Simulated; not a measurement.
Compare A (`CCOCN`) with its isomer B (`CNCOC`).

Calculated with an electronic-structure code (gas phase, PBE0-D4/def2-TZVP geometries, no zero-point term in ΔE). CCSD(T)/CBS is the MP2 limit (def2-TZVPP, def2-QZVPP) plus CCSD(T) − MP2 in def2-TZVPP, frozen cores. DFT in def2-TZVPP. B3LYP here is the variant with VWN-RPA as its local correlation; programs differ in this. Each species was taken in one conformer, which may not be the lowest.

A:

```xyz
14

C     0.0754   -1.4002   -1.6794
C     0.1212   -0.0437   -1.0236
O    -0.0633   -0.1992    0.3611
C    -0.0327    1.0341    1.0560
N    -0.2202    0.8643    2.4525
H     0.2163   -1.3073   -2.7585
H    -0.8867   -1.8822   -1.4964
H     0.8619   -2.0448   -1.2822
H    -0.6624    0.6108   -1.4379
H     1.0869    0.4479   -1.2231
H     0.9348    1.5253    0.8787
H    -0.8221    1.6907    0.6629
H     0.5037    0.2759    2.8442
H    -1.1128    0.4285    2.6456
```

B:

Z-matrix (Å, degrees):
```
C
N 1 1.447
H 1 1.091 2 109.5
H 1 1.098 2 114.3 3 122.2
H 1 1.093 2 109.0 3 -117.5
C 2 1.423 1 115.3 3 176.6
H 2 1.010 1 111.9 3 -53.8
O 6 1.418 2 116.7 1 56.0
H 6 1.099 2 108.2 1 179.7
H 6 1.093 2 109.0 1 -61.8
C 8 1.400 6 113.3 2 68.0
H 11 1.100 8 111.5 6 55.0
H 11 1.099 8 112.5 6 -66.9
H 11 1.090 8 107.6 6 174.1
```

Which isomer does CCSD(T)/CBS put lower? Give the gap. (Best estimate.)

The program gave: A, by 43.3 kJ/mol.

Give E(B) − E(A) in kJ/mol with MP2/def2-TZVPP, B2PLYP, B3LYP-D4, ωB97M-V, HF/def2-TZVPP, PBE0-D4, B3LYP. (Best estimate.)

The calculation gave: MP2/def2-TZVPP 43.1, B2PLYP 42.9, B3LYP-D4 39.1, ωB97M-V 42.1, HF/def2-TZVPP 45.0, PBE0-D4 41.9, B3LYP 42.9. None reverses the order clearly.

Largest T1 diagnostic: 0.010.

The D4 term adds −3.8 kJ/mol with B3LYP and −2.0 kJ/mol with PBE0; it sums over pairs of atoms, weighted by their polarisabilities, and B3LYP, whose exchange is more repulsive, gets the larger term.

Wall-clock times of runs on species here (14 atoms): PBE0-D4/def2-TZVPP single point (2 runs), 2.5 to 3.2 s each; B3LYP-D4/def2-TZVPP single point (2 runs), 4.1 to 5.5 s each; wB97M-V/def2-TZVPP single point (2 runs), 10 to 12 s each; PBE0-D4/def2-TZVP relaxation (2 runs), 19 to 26 s each; PBE0-D4/def2-TZVP vibrational analysis, 2.6 min; CCSD(T)/def2-TZVPP single point (2 runs), 4 to 5 min each. They ran on 4 threads of Arm Neoverse V1 or Arm Neoverse V2. The hosts were shared with other jobs. The program was a development build.
